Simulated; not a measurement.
in.yaml

```yaml
crystal:
  periodic: [false, false, false]
  atoms:
    - {symbol: Al, position_ang: [0.000000, 0.000000, 0.101259]}
    - {symbol: N, position_ang: [0.000000, 0.000000, -3.350068]}
    - {symbol: H, position_ang: [0.000000, 0.000000, 3.248809]}
basis:
  gaussian: {orbitals: 6-31G, point_charges: [{charge: -0.50, position_ang: [3.368, -0.412, 0.189]}]}
magnetization: {spin_polarized: false, initial_magnetization: 1}
correlation: {method: sc_nevpt2, electrons: all, diis_vectors: 12}
output: {forces: true}
```

```sh
$ dft run in.yaml --threads 1 --pin off --events-out ev --progress --plain --max-ram 2393MiB
```

Question: What does the program do with this input?

Answer: Refused. The settings were drawn as a stress test.
```
Error: "diis_vectors" apply only to coupled cluster; leave them out
```

The CCSD(T)/6-31G run behind this (3 atoms in its input) lasted 0.03 s of wall time on one thread of Arm Neoverse V1. The host was shared, so the time is rough. The program was a development build.
